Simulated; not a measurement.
One start relaxed at several levels (unnamed code in cc-pVDZ; correlated levels with the program's default frozen cores; HF unrestricted, r2SCAN unrestricted, MP2 restricted, CCSD(T) restricted, FCI restricted): BH3, multiplicity 1.

```xyz
4

B     -0.0067     0.0112    -0.0175
H     -1.1405    -0.1108    -0.2383
H      0.4274    -0.5526     0.9357
H      0.7198     0.6522    -0.6798
```
Charge 0, spin multiplicity 1.

FCI started from a stationary point reached with frozen-core CCSD(T)/cc-pVDZ. Bonds are judged by distance (1.2 times the sum of covalent radii, 1.32 for bridging hydrogen, 1.5 where pieces are held stiffly; atoms across a flat four-ring of two O, N, S or halogen bridges, and doubly bridged s-block atoms, are not joined).

```json
[
 {"level": "HF", "first stationary point": "minimum", "lowering from it (kcal/mol)": "0.0", "final structure": "same bonds, trigonal planar", "point group": "D3h", "B–H bonds (Å)": "1.198 to 1.199", "lowest mode (cm⁻¹)": "1213", "rough cost (core-s, shared machine)": "5"},
 {"level": "r2SCAN", "first stationary point": "minimum", "lowering from it (kcal/mol)": "0.0", "final structure": "same bonds, trigonal planar", "point group": "D3h", "B–H bonds (Å)": "1.205", "lowest mode (cm⁻¹)": "1142", "rough cost (core-s, shared machine)": "9"},
 {"level": "MP2", "first stationary point": "minimum", "lowering from it (kcal/mol)": "0.0", "final structure": "same bonds, trigonal planar", "point group": "D3h", "B–H bonds (Å)": "1.204", "lowest mode (cm⁻¹)": "1175", "rough cost (core-s, shared machine)": "3"},
 {"level": "CCSD(T)", "first stationary point": "minimum", "lowering from it (kcal/mol)": "0.0", "final structure": "same bonds, trigonal planar", "point group": "D3h", "B–H bonds (Å)": "1.208 to 1.209", "lowest mode (cm⁻¹)": "1160", "rough cost (core-s, shared machine)": "9"},
 {"level": "FCI", "first stationary point": "minimum", "lowering from it (kcal/mol)": "0.0", "final structure": "same bonds, trigonal planar", "point group": "D3h", "B–H bonds (Å)": "___", "lowest mode (cm⁻¹)": "___", "rough cost (core-s, shared machine)": "1000 (from a pre-relaxed start)"}
]
```

**Question.** Estimate the withheld FCI entries.

**Answer.** 
- FCI, B–H bonds (Å): 1.209
- FCI, lowest mode (cm⁻¹): 1159

No other multiplicity that converged ends lower.
HF, r2SCAN: At the end point <S²> = 0.00.
FCI: Full CI is exact only within this basis and frozen core, and gives the lowest state of the symmetry of its starting determinant.
